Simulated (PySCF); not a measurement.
Species: C3H8N (doublet state).
SMILES with atom numbers: `[CH3:1][CH2:2][CH:3][NH2:4]` (hydrogens: H5, H6, H7 on C1; H8, H9 on C2; H10 on C3; H11, H12 on N4)

Cartesian coordinates in Å at the PBE0-D3(BJ)/def2-SVP level; atoms count from 1:
```xyz
12
C3H8N angstrom
C      1.3827   -0.3609    0.5227
C      0.4515    0.6883   -0.0957
C     -0.8107    0.1331   -0.6637
N     -1.7491   -0.3832    0.2289
H      2.2823    0.1007    0.9605
H      1.7101   -1.0901   -0.2348
H      0.8620   -0.9208    1.3143
H      0.9874    1.2371   -0.8878
H      0.2038    1.4439    0.6756
H     -0.7696   -0.3819   -1.6302
H     -1.9234    0.2043    1.0404
H     -2.6246   -0.6719   -0.1939
```

The hyperfine couplings belong to this conformer and change with its torsions.

Computed, not measured: UKS B3LYP, IGLO-III on C N, pcH-1 on H, non-relativistic, mean-field spin-orbit, GIAO in PySCF. The structure is a single PBE0-D3(BJ)/def2-SVP conformer in the gas phase; no vibrational or solvent corrections. The SCF solution wasn't tested for stability.

Problem. Where do the isotropic ENDOR lines of N4, H10, H8/H9, H11/H12 and H5/H6/H7 fall at 348.0 mT, to first order?

Solution. For S = 1/2 in fast tumbling each set of equivalent nuclei gives two lines, ν± = |νn ± a/2| to first order, with νn = g_N μN B/h and μN/h = 7.62259 MHz/T.

```json
{"nuclei": "N4", "isotope": "14N", "g_N": "0.4038", "νn (MHz)": "1.07", "a_iso (MHz)": "12.25", "lower line (MHz)": "5.05", "upper line (MHz)": "7.19"}
{"nuclei": "H10", "isotope": "1H", "g_N": "5.5857", "νn (MHz)": "14.82", "a_iso (MHz)": "-33.81", "lower line (MHz)": "2.09", "upper line (MHz)": "31.72"}
{"nuclei": "H8/H9", "isotope": "1H", "g_N": "5.5857", "νn (MHz)": "14.82", "a_iso (MHz)": "23.21", "lower line (MHz)": "3.21", "upper line (MHz)": "26.42"}
{"nuclei": "H11/H12", "isotope": "1H", "g_N": "5.5857", "νn (MHz)": "14.82", "a_iso (MHz)": "13.38", "lower line (MHz)": "8.13", "upper line (MHz)": "21.50"}
{"nuclei": "H5/H6/H7", "isotope": "1H", "g_N": "5.5857", "νn (MHz)": "14.82", "a_iso (MHz)": "0.71", "lower line (MHz)": "14.46", "upper line (MHz)": "15.17"}
```

Problem. Which pairs are centred on the nuclear Larmor frequency, and which on half the coupling?

Solution. Centred on νn, since |a| < 2νn: H8/H9, H11/H12 and H5/H6/H7. Centred on |a|/2 and split by 2νn: N4 and H10.

Problem. At what field would the lower line of N4 fall to zero frequency?

Solution. Where νn = |a|/2, that is B = 6.12 MHz/(0.4038 × 7.62259 MHz/T) = 1990 mT, as far as first order holds there.

Means are taken over nuclei equivalent by connectivity, which assumes that they swap fast. The three 1H nuclei of mean +0.7 MHz run from -4.1 to 9.0 MHz in the frozen geometry. The 1H value of +23.2 MHz is a mean of couplings from 16.7 to 29.7 MHz in this one geometry, not an average over conformers. The 1H value of +13.4 MHz is a mean of couplings from 7.7 to 19.1 MHz in this one geometry, not an average over conformers.

Time and hardware: the PySCF run behind this (12 atoms in its input) took 22 s (wall time) on one thread (processor not recorded).
